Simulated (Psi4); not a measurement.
# CH3NO (Nitrosomethane): MP2/def2-SVP (density fitting with cc-pvqz-jkfit, density fitting for correlation, sweep point 5)

What is the vertical electron affinity of CH3NO (Nitrosomethane) at MP2/def2-SVP (density fitting with cc-pvqz-jkfit, density fitting for correlation, sweep point 5)? 

Program for the calculation: Psi4 1.11.

2 further runs of the same task are left out: 2 set aside as unsound or not needed.

### 1 The system as given

The species is CH3NO (6 atoms), meant as a singlet with charge 0. As SMILES, `CN=O`. The coordinates come from a GFN2-xTB relaxation.

Bond lengths: C1–N2 1.438 Å, N2–O3 1.210 Å, C1–H4 1.091 Å, C1–H5 1.091 Å, C1–H6 1.094 Å. Angles: C1–N2–O3 117.1°, N2–C1–H4 106.6°, N2–C1–H5 106.6°, N2–C1–H6 114.1°, H4–C1–H5 106.8°, H4–C1–H6 111.2°, H5–C1–H6 111.2°.

### 2 A single-point energy at MP2/def2-SVP (density fitting with cc-pvqz-jkfit, density fitting for correlation, sweep point 5)

calc.in

```
memory 1600 MB

molecule {
  0 1
  C     -0.168550     0.293000    -0.254030
  N     -0.089250    -0.906900     0.535100
  O      0.956690    -1.125080     1.103810
  H     -0.432900    -0.016600    -1.266350
  H     -1.013570     0.865160     0.131860
  H      0.747570     0.890420    -0.250410
  symmetry c1
}

set puream true
set scf_type df
set num_frozen_docc 3
set df_basis_scf cc-pvqz-jkfit

e, wfn = energy('mp2/def2-SVP', return_wfn=True)
```

Command:

```sh
$ psi4 -n 1 calc.in calc.out
```

calc.out:

```text
Psi4 1.11 release

   => Loading Basis Set <=

    Name: DEF2-SVP
    Role: ORBITAL
    Keyword: BASIS

         ---------------------------------------------------------
                                   SCF
                              RHF Reference
                        1 Threads,   1525 MiB Core
         ---------------------------------------------------------

  ==> Geometry <==

    Molecular point group: c1
    Full point group: C1

    Geometry (in Angstrom), charge = 0, multiplicity = 1:

       Center              X                  Y                   Z               Mass
    ------------   -----------------  -----------------  -----------------  -----------------
         C           -0.420106272531     0.857760820261    -0.713906090376    12.000000000000
         N           -0.340806272531    -0.342139179739     0.075223909624    14.003074004430
         O            0.705133727469    -0.560319179739     0.643933909624    15.994914619570
         H           -0.684456272531     0.548160820261    -1.726226090376     1.007825032230
         H           -1.265126272531     1.429920820261    -0.328016090376     1.007825032230
         H            0.496013727469     1.455180820261    -0.710286090376     1.007825032230

  Running in c1 symmetry.

  Rotational constants: A =      2.19984  B =      0.38011  C =      0.34461 [cm^-1]
  Rotational constants: A =  65949.45331  B =  11395.44182  C =  10331.00666 [MHz]
  Nuclear repulsion =   70.737289183888038

  Charge       = 0
  Multiplicity = 1
  Electrons    = 24
  Nalpha       = 12
  Nbeta        = 12

  ==> Algorithm <==

  SCF Algorithm Type is DF.
  DIIS enabled.
  MOM disabled.
  Fractional occupation disabled.
  Guess Type is SAD.
  Energy threshold   = 1.00e-08
  Density threshold  = 1.00e-08
  Integral threshold = 1.00e-12

  ==> Primary Basis <==

  Basis Set: DEF2-SVP
    Blend: DEF2-SVP
    Number of shells: 27
    Number of basis functions: 57
    Number of Cartesian functions: 60
    Spherical Harmonics?: true
    Max angular momentum: 2

   => Loading Basis Set <=

    Name: CC-PVQZ-JKFIT
    Role: JKFIT
    Keyword: DF_BASIS_SCF

  ==> Integral Setup <==

  DFHelper Memory: AOs need 0.014 GiB; user supplied 1.118 GiB.
  SCF_SUBTYPE=INCORE selected. In-core MEM_DF algorithm will be used.
  Using in-core AOs.

  ==> MemDFJK: Density-Fitted J/K Matrices <==

    J tasked:                   Yes
    K tasked:                   Yes
    wK tasked:                   No
    Memory [MiB]:              1144
    Algorithm:                 Core
    Schwarz Cutoff:           1E-12
    Mask sparsity (%):       0.0616
    Fitting Condition:        1E-10

   => Auxiliary Basis Set <=

  Basis Set: CC-PVQZ-JKFIT
    Blend: CC-PVQZ-JKFIT
    Number of shells: 123
    Number of basis functions: 471
    Number of Cartesian functions: 624
    Spherical Harmonics?: true
    Max angular momentum: 5

  Minimum eigenvalue in the overlap matrix is 6.7102158023E-03.
  Reciprocal condition number of the overlap matrix is 1.3261263147E-03.
    Using symmetric orthogonalization.

  ==> Pre-Iterations <==

  SCF Guess: Superposition of Atomic Densities via on-the-fly atomic UHF (no occupation information).

   -------------------------
    Irrep   Nso     Nmo
   -------------------------
     A         57      57
   -------------------------
    Total      57      57
   -------------------------

  ==> Iterations <==

                           Total Energy        Delta E     RMS |[F,P]|

   @DF-RHF iter SAD:  -167.96617499759918   -1.67966e+02   0.00000e+00
   @DF-RHF iter   1:  -168.62141879797497   -6.55244e-01   6.22629e-03 ADIIS/DIIS
   @DF-RHF iter   2:  -168.67294945807828   -5.15307e-02   3.91965e-03 ADIIS/DIIS
   @DF-RHF iter   3:  -168.69072192483122   -1.77725e-02   1.04947e-03 ADIIS/DIIS
   @DF-RHF iter   4:  -168.69293812237299   -2.21620e-03   3.04791e-04 ADIIS/DIIS
   @DF-RHF iter   5:  -168.69318517460363   -2.47052e-04   7.94372e-05 DIIS
   @DF-RHF iter   6:  -168.69320731618245   -2.21416e-05   3.15248e-05 DIIS
   @DF-RHF iter   7:  -168.69321140039818   -4.08422e-06   1.26532e-05 DIIS
   @DF-RHF iter   8:  -168.69321200841924   -6.08021e-07   4.50823e-06 DIIS
   @DF-RHF iter   9:  -168.69321210117556   -9.27563e-08   1.07938e-06 DIIS
   @DF-RHF iter  10:  -168.69321210718715   -6.01159e-09   2.23794e-07 DIIS
   @DF-RHF iter  11:  -168.69321210740139   -2.14243e-10   3.65944e-08 DIIS
   @DF-RHF iter  12:  -168.69321210740787   -6.48015e-12   7.31828e-09 DIIS
  Energy and wave function converged.

  ==> Post-Iterations <==

    Orbital Energies [Eh]
    ---------------------

    Doubly Occupied:

       1A    -20.620406     2A    -15.692136     3A    -11.277725
       4A     -1.497133     5A     -1.083404     6A     -0.844958
       7A     -0.696669     8A     -0.683113     9A     -0.647308
      10A     -0.562274    11A     -0.533635    12A     -0.404341

    Virtual:

      13A      0.105209    14A      0.181414    15A      0.243346
      16A      0.244910    17A      0.317974    18A      0.514511
      19A      0.598673    20A      0.690792    21A      0.729036
      22A      0.819559    23A      0.846173    24A      0.870421
      25A      0.881669    26A      0.987996    27A      1.000041
      28A      1.023936    29A      1.162042    30A      1.220857
      31A      1.262612    32A      1.309022    33A      1.460254
      34A      1.520359    35A      1.575193    36A      1.759900
      37A      1.931989    38A      1.956215    39A      2.050990
      40A      2.107063    41A      2.139379    42A      2.214548
      43A      2.403406    44A      2.469091    45A      2.532554
      46A      2.744803    47A      2.825826    48A      2.853364
      49A      2.977080    50A      3.005524    51A      3.044561
      52A      3.189047    53A      3.255708    54A      3.308681
      55A      3.591547    56A      3.747038    57A      4.063938

    Final Occupation by Irrep:
              A
    DOCC [    12 ]
    NA   [    12 ]
    NB   [    12 ]

  @DF-RHF Final Energy:  -168.69321210740787

   => Energetics <=

    Nuclear Repulsion Energy =             70.7372891838880378
    One-Electron Energy =                -369.7747945624658996
    Two-Electron Energy =                 130.3442932711699882
    Total Energy =                       -168.6932121074078736

Computation Completed

Properties will be evaluated at   0.000000,   0.000000,   0.000000 [a0]

Properties computed using the SCF density matrix

 Multipole Moments:

 ------------------------------------------------------------------------------------
     Multipole            Electronic (a.u.)      Nuclear  (a.u.)        Total (a.u.)
 ------------------------------------------------------------------------------------

 L = 1.  Multiply by 2.5417464519 to convert [e a0] to [Debye]
 Dipole X            :          0.9748855           -1.3582984           -0.3834129
 Dipole Y            :         -2.3865867            3.2168802            0.8302935
 Dipole Z            :          1.9070821           -2.5887853           -0.6817032
 Magnitude           :                                                    1.1406629

 ------------------------------------------------------------------------------------

	total time  =          0 seconds =       0.00 minutes

  //>>>>>>>>>>>>>>>>>>>>>>>>>>>>>>>>>>>//
  //               DFMP2               //
  //<<<<<<<<<<<<<<<<<<<<<<<<<<<<<<<<<<<//

   => Loading Basis Set <=

    Name: (DEF2-SVP AUX)
    Role: RIFIT
    Keyword: DF_BASIS_MP2

	 --------------------------------------------------------
	                          DF-MP2
	      2nd-Order Density-Fitted Moller-Plesset Theory
	              RMP2 Wavefunction,   1 Threads

	 --------------------------------------------------------

   => Auxiliary Basis Set <=

  Basis Set: (DEF2-SVP AUX)
    Blend: DEF2-SVP-RI
    Number of shells: 66
    Number of basis functions: 186
    Number of Cartesian functions: 210
    Spherical Harmonics?: true
    Max angular momentum: 3

	 --------------------------------------------------------
	                 NBF =    57, NAUX =   186
	 --------------------------------------------------------
	   CLASS    FOCC     OCC    AOCC    AVIR     VIR    FVIR
	   PAIRS       3      12       9      45      45       0
	 --------------------------------------------------------

	-----------------------------------------------------------
	 ==================> DF-MP2 Energies <====================
	-----------------------------------------------------------
	 Reference Energy          =    -168.6932121074078736 [Eh]
	 Singles Energy            =      -0.0000000000000000 [Eh]
	 Same-Spin Energy          =      -0.1215709527975313 [Eh]
	 Opposite-Spin Energy      =      -0.3661225448125334 [Eh]
	 Correlation Energy        =      -0.4876934976100646 [Eh]
	 Total Energy              =    -169.1809056050179265 [Eh]
	-----------------------------------------------------------
	 ================> DF-SCS-MP2 Energies <==================
	-----------------------------------------------------------
	 SCS Same-Spin Scale       =       0.3333333333333333 [-]
	 SCS Opposite-Spin Scale   =       1.2000000000000000 [-]
	 SCS Same-Spin Energy      =      -0.0405236509325104 [Eh]
	 SCS Opposite-Spin Energy  =      -0.4393470537750400 [Eh]
	 SCS Correlation Energy    =      -0.4798707047075504 [Eh]
	 SCS Total Energy          =    -169.1730828121154104 [Eh]
	-----------------------------------------------------------

	total time  =          1 seconds =       0.02 minutes

    Psi4 run time: 0:00:01.07
```

Run time: 2.2 s. Hardware: 1 thread of Intel Xeon Platinum 8259CL at 2.50GHz (Skylake/Cascade Lake), shared host; peak memory 0.2 GiB.

(Continued in part 2 of 2.)
